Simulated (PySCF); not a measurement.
## What the low excited states add to the polarisability

Compound: C4H11P.
Cartesian coordinates in Å at the PBE0-D3(BJ)/def2-SVP level; atoms count from 1:
```xyz
16
C4H11P angstrom
C      2.750    0.256   -0.472
C      1.393   -0.431   -0.435
P      0.165    0.477    0.631
C     -1.398   -0.426    0.170
C     -2.647    0.264    0.698
H      3.171    0.371    0.539
H      3.473   -0.318   -1.072
H      2.679    1.262   -0.916
H      0.991   -0.565   -1.453
H      1.492   -1.441   -0.001
H     -0.022    1.597   -0.242
H     -1.310   -1.436    0.606
H     -1.454   -0.560   -0.924
H     -2.612    0.377    1.792
H     -2.762    1.271    0.266
H     -3.554   -0.307    0.448
```

Theory: TDDFT CAM-B3LYP/def2-SVPD, vertical, gas phase, core orbitals frozen in the response (PySCF 2.14.0, density-fitted response routines).

Excitation energies and transition dipoles (atomic units, axes of the coordinates) of those of the lowest 6 singlets that add 0.02 au or more to the mean polarisability:

```json
{"state": "S1", "ΔE (hartree)": "0.2279", "μx": "-0.041", "μy": "0.479", "μz": "-0.195"}
{"state": "S2", "ΔE (hartree)": "0.2332", "μx": "-0.766", "μy": "0.001", "μz": "0.166"}
{"state": "S3", "ΔE (hartree)": "0.2673", "μx": "0.139", "μy": "0.269", "μz": "0.639"}
{"state": "S4", "ΔE (hartree)": "0.2705", "μx": "0.025", "μy": "0.326", "μz": "0.114"}
{"state": "S5", "ΔE (hartree)": "0.2894", "μx": "0.155", "μy": "0.220", "μz": "0.714"}
{"state": "S6", "ΔE (hartree)": "0.2955", "μx": "-0.103", "μy": "0.001", "μz": "0.024"}
```

**Question.** What does each state add to αxx, αyy and αzz, and how do the sums compare with the full static tensor?

**Answer.** Each state adds 2 μα² / ΔE.

| state | αxx (au) | αyy (au) | αzz (au) |
| --- | --- | --- | --- |
| S1 | 0.02 | 2.01 | 0.33 |
| S2 | 5.03 | 0.00 | 0.24 |
| S3 | 0.14 | 0.54 | 3.05 |
| S4 | 0.00 | 0.79 | 0.10 |
| S5 | 0.17 | 0.34 | 3.52 |
| S6 | 0.07 | 0.00 | 0.00 |
| all 6 states | 5.4 | 3.7 | 7.2 |
| full response | 95.5 | 70.9 | 69.1 |
| share (%) | 6 | 5 | 10 |

The rest comes from the higher roots of the same response equations.

**Question.** Give the full tensor and its principal values.

**Answer.** In au, rows and columns x, y, z:
```
x   95.5  0.4 -6.0
y    0.4 70.9  2.2
z   -6.0  2.2 69.1
```
Principal values 66.6, 72.1 and 96.8 au; mean 78.5 au (11.63 Å³).

**Question.** By how much does the contribution of these states grow at 1064 nm?

**Answer.** With ω = 0.0428 hartree each state's term in the mean polarisability goes from f / ΔE² to f / (ΔE² − ω²), f = (2/3) ΔE |μ|²; the sum over all 6 states goes from 5.45 to 5.61 au, a rise of 0.16 au. The full frequency-dependent response rises by 0.70 au, from 78.49 to 79.19 au.

A one-level model with all 32 active electrons at a single energy would need ΔE = √(N/α) = 17.4 eV to give this α, against S1 at 6.20 eV.

On an AMD EPYC 9R45 with one thread, no GPU, shared host with 96 logical CPUs at a one-minute load of 53, this took 17 s wall and 0.99 GiB of memory at its peak.

One conformer stands for the species.
